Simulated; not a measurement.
`[BH3-][OH+]C`. Charge 0, multiplicity 1.

Cartesian coordinates in Å:
```
B -0.780 1.076 0.165
O -0.469 -0.535 0.069
C 0.920 -0.873 -0.017
H -0.279 1.391 1.216
H -1.986 1.110 0.136
H -0.235 1.544 -0.813
H -0.943 -0.875 -0.697
H 1.375 -0.504 0.899
H 1.375 -0.377 -0.877
H 1.022 -1.956 -0.082
```

Task: List the harmonic frequencies (cm⁻¹, unscaled) at PBE0-D4/def2-TZVP. (Estimate.)

Result: the program gave: 142, 201, 290, 552, 634, 908, 951, 1045, 1136, 1168, 1179, 1188, 1199, 1369, 1465, 1480, 1500, 2453, 2523, 2556, 3068, 3156, 3191, 3840.

Task: Is this a minimum?

Result: Yes, all 24 modes are real.

Task: Give the ideal-gas thermochemistry at 298.15 K and 1 bar (rigid rotor, harmonic oscillator; point group C1, symmetry number 1).

Result: Zero-point energy 222.5 kJ/mol; H(298) − E = 238.2 kJ/mol; entropy 284.1 J/(mol·K), of which translation 156.6, rotation 94.3, vibration 33.2; G(298) − E = 153.5 kJ/mol.

Wall-clock times of runs on this molecule (10 atoms): PBE0-D4/def2-TZVP relaxation, 8.5 s; PBE0-D4/def2-TZVP vibrational analysis, 47 s. They ran on 4 threads of Arm Neoverse V1. The hosts were shared, and the program was a development build.
